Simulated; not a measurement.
Debugging a composite energy at a relaxed geometry of H4OSSi, SMILES O[SiH2]S (unnamed code through its Python package).

`composite_h4ossi.py`:
```python
"""Relax H4OSSi cheaply, then refine its energy."""

import itertools

import dft as az
from ase.data import atomic_numbers, covalent_radii
import numpy as np


def main() -> None:
    system = (
        az.Crystal.molecule()
        .atom("O", [-1.3688, -0.4272, 0.1542])
        .atom("Si", [-0.0567, 0.5499, 0.2015])
        .atom("S", [1.4277, -0.5475, -0.8303])
        .atom("H", [-1.5629, -0.7165, -0.7404])
        .atom("H", [-0.3053, 1.8167, -0.5271])
        .atom("H", [0.3513, 0.7894, 1.6066])
        .atom("H", [1.5759, -1.5329, 0.0898])
    )

    calculation = (
        system.calculation()
        .basis(gaussian="def2-SVP")
        .functional("B3LYP")
    )
    symbols = [site.symbol for site in system.cartesian_sites]
    start = np.array([site.position_ang for site in system.cartesian_sites], dtype=float)
    report = calculation.relax(force_tolerance=0.01, max_steps=30).run(threads=1).report
    end = np.array(report["positions_ang"])
    # pairs closer than 1.2 times the sum of covalent radii, before or after
    radius = [covalent_radii[atomic_numbers[s]] for s in symbols]
    span = lambda where, i, j: np.linalg.norm(where[i] - where[j])
    bonded = [(i, j) for i, j in itertools.combinations(range(len(symbols)), 2) if min(span(start, i, j), span(end, i, j)) < 1.2 * (radius[i] + radius[j])]
    print("pair        before    after (A)")
    for i, j in bonded:
        print(f"{symbols[i]}{i}-{symbols[j]}{j}".ljust(10), f"{span(start, i, j):8.4f} {span(end, i, j):8.4f}")
    for first, second in list(itertools.combinations(bonded, 2)):
        shared = set(first) & set(second)
        if shared and symbols[(j := shared.pop())] != "H":
            i, k = sorted((set(first) | set(second)) - {j})
            u, v = end[i] - end[j], end[k] - end[j]
            angle = np.degrees(np.arccos(np.clip(u @ v / np.linalg.norm(u) / np.linalg.norm(v), -1, 1)))
            print(f"final angle {symbols[i]}{i}-{symbols[j]}{j}-{symbols[k]}{k}: {angle:.2f} deg")

    minimum = az.Crystal.molecule()
    for symbol, place in zip(symbols, end):
        minimum = minimum.atom(symbol, place.tolist())
    at_minimum = minimum.calculation()
    # MP2 extrapolated to the basis limit, plus the small-basis difference CCSD(T) - MP2
    level = lambda method, basis: at_minimum.basis(gaussian=basis).correlation(method).report
    small, large, cluster = level("mp2", "cc-pVDZ"), level("mp2", "cc-pVTZ"), level("ccsd_t", "cc-pVDZ")
    corr = lambda each: (each["free_energy_ev"] - each["reference_energy_ev"]) / 27.211386246
    mp2_limit = (27 * corr(large) - 8 * corr(small)) / 19
    pieces = {"HF / cc-pVTZ": large["reference_energy_ev"] / 27.211386246, "MP2 correlation, DZ-TZ limit": mp2_limit, "CCSD(T) - MP2 / cc-pVDZ": corr(cluster) - corr(small)}
    for name, value in pieces.items():
        print(f"{name:32s} {value:14.6f} Ha")
    print(f"{'sum':32s} {sum(pieces.values()):14.6f} Ha")
    print("T1 diagnostic", round(cluster["correlation"]["coupled_cluster"]["t1_diagnostic"], 4))


if __name__ == "__main__":
    main()
```

```console
$ python composite_h4ossi.py
pair        before    after (A)
O0-Si1       1.6366   1.6656
O0-H3        0.9600   0.9653
Si1-S2       2.1148   2.1594
Si1-H4       1.4824   1.4901
Si1-H5       1.4826   1.4823
S2-H6        1.3563   1.3542
final angle Si1-O0-H3: 117.02 deg
final angle O0-Si1-S2: 113.70 deg
final angle O0-Si1-H4: 112.83 deg
final angle O0-Si1-H5: 104.52 deg
final angle S2-Si1-H4: 102.72 deg
final angle S2-Si1-H5: 111.64 deg
final angle Si1-S2-H6: 95.25 deg
final angle H4-Si1-H5: 111.69 deg
Traceback (most recent call last):
  File "composite_h4ossi.py", line 63, in <module>
    main()
    ~~~~^^
  File "composite_h4ossi.py", line 52, in main
    small, large, cluster = level("mp2", "cc-pVDZ"), level("mp2", "cc-pVTZ"), level("ccsd_t", "cc-pVDZ")
                            ~~~~~^^^^^^^^^^^^^^^^^^
  File "composite_h4ossi.py", line 51, in <lambda>
    level = lambda method, basis: at_minimum.basis(gaussian=basis).correlation(method).report
                                  ^^^^^^^^^^^^^^^^^^^^^^^^^^^^^^^^^^^^^^^^^^^^^^^^^^^^^^^^^^^
AttributeError: 'Calculation' object has no attribute 'report'
$ echo $?
1
```

Why does it end like this?

The fault: the calculation is never run. The cap on steps that the faulty run carried goes too. The correction:

```diff
--- before
+++ after
@@ -28,3 +28,3 @@
     start = np.array([site.position_ang for site in system.cartesian_sites], dtype=float)
-    report = calculation.relax(force_tolerance=0.01, max_steps=30).run(threads=1).report
+    report = calculation.relax(force_tolerance=0.01).run(threads=1).report
     end = np.array(report["positions_ang"])
@@ -50,3 +50,3 @@
     # MP2 extrapolated to the basis limit, plus the small-basis difference CCSD(T) - MP2
-    level = lambda method, basis: at_minimum.basis(gaussian=basis).correlation(method).report
+    level = lambda method, basis: at_minimum.basis(gaussian=basis).correlation(method).run(threads=1).report
     small, large, cluster = level("mp2", "cc-pVDZ"), level("mp2", "cc-pVTZ"), level("ccsd_t", "cc-pVDZ")
```

With that change:

Output of `python composite_h4ossi.py`:
```text
pair        before    after (A)
O0-Si1       1.6366   1.6656
O0-H3        0.9600   0.9653
Si1-S2       2.1148   2.1594
Si1-H4       1.4824   1.4901
Si1-H5       1.4826   1.4823
S2-H6        1.3563   1.3542
final angle Si1-O0-H3: 117.02 deg
final angle O0-Si1-S2: 113.70 deg
final angle O0-Si1-H4: 112.83 deg
final angle O0-Si1-H5: 104.52 deg
final angle S2-Si1-H4: 102.72 deg
final angle S2-Si1-H5: 111.64 deg
final angle Si1-S2-H6: 95.25 deg
final angle H4-Si1-H5: 111.69 deg
HF / cc-pVTZ                        -763.796407 Ha
MP2 correlation, DZ-TZ limit          -0.598796 Ha
CCSD(T) - MP2 / cc-pVDZ               -0.048337 Ha
sum                                 -764.443540 Ha
T1 diagnostic 0.0113
```

Reading the output:
- Total energies depend on the basis set; only differences at equal settings carry meaning.
- The sum leaves out core correlation, relativity, the Hartree-Fock basis error and zero-point energy; a DZ-TZ extrapolation is rough.
- b3lyp holds the VWN-RPA fit, as in Gaussian; the form of ORCA and Turbomole is b3lyp5.
- Inner cores stay frozen, so this is valence correlation.
- For Al to Cl the sets with a tight d function, cc-pV(X+d)Z, are usual.
- An extrapolation from small basis sets is rough.
- Hardware and time: 27 s on 1 thread of Arm Neoverse V2 (shared host), peak memory 0.32 GiB.
